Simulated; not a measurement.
Born–Oppenheimer molecular dynamics of CH$_{5}$B (7 atoms, charge 0, multiplicity 1). It starts from a relaxed structure.

Method: RKS PBE0/def2-TZVP.

* ensemble: NVT, Nosé–Hoover chain
* time step: 0.5 fs
* steps asked: 100
* set temperature: 3000 K
* thermostat: time constant 20 fs, chain length 1
* seed: 90754

Frames 1 fs apart, positions in Å, forces in eV/Å.

Velocities at 20 fs (Å/ps):

```
B 0.63 2.18 10.68
C 4.15 2.22 -1.13
H -33.44 5.74 -39.61
H -31.11 9.65 2.70
H 23.93 -51.79 -6.31
H 39.49 43.27 -28.88
H -55.06 -56.66 -28.87
```

```xyz
7
Properties=species:S:1:pos:R:3:forces:R:3 time_fs=20 energy_less_start_eV=1.403 T=1615
B 0.005 0.005 0.017 -1.15 -0.62 -0.30
C -0.012 -0.055 1.628 1.11 1.94 -4.51
H -0.920 -0.196 2.022 -3.49 -0.79 1.56
H 0.501 -1.003 1.469 1.46 0.06 1.32
H 0.273 1.008 1.751 1.41 -1.09 1.09
H 1.151 0.314 -0.393 -1.28 -0.24 -0.14
H -1.029 -0.395 -0.720 1.96 0.74 0.97
7
Properties=species:S:1:pos:R:3:forces:R:3 time_fs=21 energy_less_start_eV=1.518 T=1505
B 0.005 0.007 0.027 -0.85 -0.64 -1.25
C -0.007 -0.052 1.625 -1.33 0.77 -3.84
H -0.969 -0.194 1.988 -1.75 -0.42 0.91
H 0.477 -0.994 1.478 1.72 -0.64 1.21
H 0.304 0.952 1.750 1.74 0.41 1.43
H 1.184 0.356 -0.422 -1.98 -0.49 0.19
H -1.075 -0.449 -0.744 2.46 1.01 1.35
7
Properties=species:S:1:pos:R:3:forces:R:3 time_fs=22 energy_less_start_eV=1.619 T=1422
B 0.005 0.008 0.037 -0.57 -0.62 -1.90
C -0.004 -0.049 1.619 -3.90 -0.70 -3.25
H -1.036 -0.195 1.963 0.43 0.02 0.28
H 0.469 -0.990 1.499 1.68 -1.00 1.14
H 0.353 0.899 1.763 2.05 1.79 1.77
H 1.198 0.395 -0.451 -2.33 -0.67 0.42
H -1.098 -0.493 -0.756 2.65 1.18 1.53
7
Properties=species:S:1:pos:R:3:forces:R:3 time_fs=23 energy_less_start_eV=1.576 T=1566
B 0.004 0.009 0.045 -0.35 -0.60 -2.34
C -0.004 -0.046 1.610 -5.01 -1.33 -2.78
H -1.101 -0.197 1.940 1.99 0.34 0.00
H 0.476 -0.996 1.532 1.28 -0.83 1.08
H 0.423 0.861 1.794 1.86 1.91 1.88
H 1.191 0.428 -0.476 -2.42 -0.77 0.56
H -1.096 -0.528 -0.753 2.65 1.28 1.60
7
Properties=species:S:1:pos:R:3:forces:R:3 time_fs=24 energy_less_start_eV=1.307 T=2073
B 0.002 0.009 0.052 -0.16 -0.58 -2.63
C -0.007 -0.043 1.599 -4.23 -0.83 -1.97
H -1.148 -0.195 1.917 2.80 0.51 -0.01
H 0.496 -1.010 1.575 0.60 -0.22 0.91
H 0.512 0.839 1.843 0.79 0.60 1.50
H 1.160 0.454 -0.496 -2.29 -0.80 0.63
H -1.068 -0.551 -0.734 2.50 1.32 1.56
7
Properties=species:S:1:pos:R:3:forces:R:3 time_fs=25 energy_less_start_eV=0.969 T=2723
B 0.000 0.009 0.056 0.01 -0.55 -2.73
C -0.014 -0.042 1.585 -2.31 -0.13 -0.70
H -1.170 -0.189 1.893 3.03 0.57 0.12
H 0.523 -1.026 1.629 -0.18 0.51 0.60
H 0.611 0.823 1.907 -0.74 -0.90 0.71
H 1.106 0.474 -0.511 -1.95 -0.74 0.59
H -1.016 -0.562 -0.700 2.14 1.25 1.39
7
Properties=species:S:1:pos:R:3:forces:R:3 time_fs=26 energy_less_start_eV=0.721 T=3268
B -0.001 0.009 0.058 0.26 -0.45 -2.48
C -0.023 -0.040 1.571 -0.16 0.11 0.71
H -1.164 -0.176 1.870 2.73 0.53 0.36
H 0.548 -1.038 1.690 -0.86 1.10 0.17
H 0.705 0.798 1.981 -2.07 -1.71 -0.14
H 1.032 0.487 -0.521 -1.31 -0.53 0.42
H -0.941 -0.562 -0.652 1.41 0.95 0.96
7
Properties=species:S:1:pos:R:3:forces:R:3 time_fs=27 energy_less_start_eV=0.680 T=3512
B -0.003 0.007 0.057 0.74 -0.13 -1.53
C -0.033 -0.038 1.557 1.97 0.03 1.90
H -1.132 -0.159 1.849 1.83 0.41 0.70
H 0.566 -1.040 1.754 -1.35 1.39 -0.31
H 0.783 0.756 2.055 -2.91 -1.81 -0.84
H 0.943 0.495 -0.527 -0.31 -0.08 0.02
H -0.851 -0.552 -0.593 0.04 0.19 0.06
7
Properties=species:S:1:pos:R:3:forces:R:3 time_fs=28 energy_less_start_eV=1.011 T=3181
B -0.004 0.006 0.056 1.66 0.62 0.37
C -0.041 -0.037 1.544 4.26 -0.09 2.66
H -1.081 -0.137 1.835 0.17 0.22 1.20
H 0.572 -1.028 1.817 -1.62 1.38 -0.74
H 0.834 0.696 2.123 -3.32 -1.48 -1.36
H 0.849 0.503 -0.533 1.00 0.65 -0.66
H -0.759 -0.541 -0.532 -2.15 -1.30 -1.47
7
Properties=species:S:1:pos:R:3:forces:R:3 time_fs=29 energy_less_start_eV=1.645 T=2367
B -0.003 0.006 0.054 2.70 1.64 2.56
C -0.046 -0.035 1.533 6.56 -0.15 2.99
H -1.027 -0.112 1.833 -2.00 0.02 1.81
H 0.562 -1.003 1.875 -1.69 1.06 -1.09
H 0.855 0.620 2.180 -3.38 -0.89 -1.71
H 0.762 0.518 -0.546 2.21 1.51 -1.45
H -0.685 -0.543 -0.484 -4.41 -3.19 -3.12
7
Properties=species:S:1:pos:R:3:forces:R:3 time_fs=30 energy_less_start_eV=1.897 T=2105
B 0.000 0.006 0.055 2.55 1.77 2.94
C -0.045 -0.033 1.524 7.61 -0.18 3.28
H -0.991 -0.086 1.847 -3.40 -0.05 2.14
H 0.536 -0.967 1.924 -1.53 0.39 -1.29
H 0.844 0.533 2.223 -3.08 -0.09 -1.88
H 0.694 0.547 -0.572 2.62 2.00 -1.83
H -0.651 -0.574 -0.465 -4.77 -3.83 -3.36
7
Properties=species:S:1:pos:R:3:forces:R:3 time_fs=31 energy_less_start_eV=1.446 T=2918
B 0.005 0.009 0.058 1.11 0.61 0.74
C -0.039 -0.032 1.518 6.02 -0.16 3.91
H -0.986 -0.060 1.882 -2.77 0.00 1.64
H 0.494 -0.927 1.962 -1.18 -0.69 -1.28
H 0.803 0.443 2.248 -2.34 0.92 -1.76
H 0.648 0.596 -0.617 1.99 1.68 -1.36
H -0.661 -0.643 -0.476 -2.84 -2.36 -1.88
```

Of the whole run (50 fs, mean temperature of the second half 3304 K): The conserved energy stayed within 4.2 meV per atom of its start (net change 3.6 meV per atom), so the integration is sound. The mean temperature of the second half is 10 % above the set value. A run of 0.05 ps of so small a system gives no equilibrium averages. The orbitals stay closed-shell, which can raise the energy where a bond breaks towards radicals; this wasn't checked here.

Run time: 78 s on 2 threads of Arm Neoverse V1, with other jobs on the host, peak memory 0.12 GiB.
